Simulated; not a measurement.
Spin states of [fluorine]+, started from a rough parent molecule geometry. Each multiplicity (2, 4) was relaxed separately from this start (or a copy with other small noise):

```xyz
2

F      0.6744     0.0197    -0.0075
F     -0.6744    -0.0197     0.0075
```

Charge 1. Energies are electronic, without zero-point terms. Only these multiplicities were tried. The multiplicity alone is fixed; the spatial state is the one that the search reached.

Results with PBE0/def2-TZVP (unrestricted):

```csv
state,ΔE (kcal/mol),<S²>,point group,bonding,Hessian
doublet,0.0,0.75,D∞h,same bonds,minimum
quartet,25.9,3.76,D∞h,unit of F + F held by a long F···F bond of 1.85 Å (total charge +1),minimum
```

- doublet: Bonds (Å): F1–F2 1.273.
- quartet: Shortest distance (Å): F1···F2 1.85.

quartet: Which piece holds the charge and spin is not read from the run.
